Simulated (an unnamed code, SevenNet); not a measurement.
Equilibrium lattice constant a (Å) of 25 elemental solids other than molecular ones, computed with the machine-learned potential SevenNet-l3i5 (trained on PBE and PBE+U data) and with r²SCAN (PAW; the unnamed code). The set holds measured phases with no doubt noted on the run or the magnetic state but for the caveats below. 20 more of the class have both values but aren't in it, for one of these reasons: built or high-temperature cells, doubts on the run or the magnetic state, unlike cells, values of zero, layered or molecular crystals, cells that aren't cubic. Solids without a value at one level (not run, failed, or a magnetic order lost), or held back for tests, aren't counted.

All rows, in order of the shift (worked out from unrounded values):

| solid | SevenNet-l3i5 | r²SCAN | shift (%) |
|---|---|---|---|
| fcc Ag | 4.165 | 4.104 | -1.48 |
| grey tin (α-Sn) | 6.654 | 6.566 | -1.32 |
| diamond-structure Ge | 5.750 | 5.675 | -1.31 |
| fcc Rh | 3.848 | 3.800 | -1.24 |
| fcc Pd | 3.955 | 3.908 | -1.17 |
| fcc Al | 4.038 | 3.992 | -1.16 |
| fcc Au | 4.170 | 4.125 | -1.09 |
| fcc Cu | 3.613 | 3.577 | -1.00 |
| fcc Ni | 3.512 | 3.478 | -0.98 |
| fcc Pt | 3.977 | 3.940 | -0.92 |
| fcc Pb | 5.039 | 4.994 | -0.90 |
| fcc Ir | 3.876 | 3.844 | -0.81 |
| bcc Mo | 3.171 | 3.151 | -0.65 |
| bcc W | 3.189 | 3.169 | -0.63 |
| bcc Nb | 3.321 | 3.303 | -0.52 |
| bcc Ta | 3.322 | 3.305 | -0.51 |
| bcc V | 2.997 | 2.982 | -0.48 |
| diamond-structure Si | 5.467 | 5.444 | -0.41 |
| diamond | 3.571 | 3.560 | -0.31 |
| bcc Ba | 5.058 | 5.070 | +0.24 |
| fcc Ca | 5.529 | 5.568 | +0.70 |
| bcc Fe | 2.843 | 2.866 | +0.83 |
| bcc Na | 4.188 | 4.223 | +0.85 |
| fcc Sr | 6.029 | 6.101 | +1.20 |
| bcc Li | 3.426 | 3.477 | +1.47 |

The shift from SevenNet-l3i5 to r²SCAN has a median of -0.65 %, and eight in ten lie between -1.28 % and +0.84 %; r²SCAN is the larger in 6 of 25.

The unnamed code's runs of these crystals have no spin polarisation, but for bcc Fe, fcc Ni. A magnetic state wasn't tried for fcc Pd, bcc V, fcc Pt, fcc Rh with meta-GGA or hybrid levels, which favour moments.

Density-functional runs with spin start from parallel moments for bcc Fe, parallel moments for fcc Ni.

Spin–orbit coupling is left out, also for the solids with elements from indium on (bcc Ta, fcc Pt, bcc Ba, grey tin (α-Sn), bcc W, fcc Ir, fcc Pb, fcc Au); its size isn't shown.

The unnamed code's density-functional and Hartree–Fock values are scalar-relativistic unless marked +SOC, with PAW data made under PBE.
